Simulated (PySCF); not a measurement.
Donors bound to Zr(OH)4. Gas-phase values, no solvent. One relaxed conformer stands for each flexible species; it need not be the lowest. Strings in code marks are SMILES.

These are B3LYP-D3(BJ)/def2-TZVP // PBE-D3(BJ)/def2-SVP (PySCF) values and carry that method's errors. B3LYP has the VWN-RPA correlation part, as in Gaussian. 

| species | HOMO–LUMO gap (eV) | HOMO (eV) |
|---|---|---|
| free base CH3OH (`CO`) | (withheld) | -7.67 |
| adduct with O(CH3)2 | 7.59 | -7.77 |
| adduct with pyridine ([Zr(OH)4(pyridine)]) | 5.95 | -7.51 |

### Question
Complete the blanks.

### Answer

- free base CH3OH (`CO`), HOMO–LUMO gap (eV): 8.30
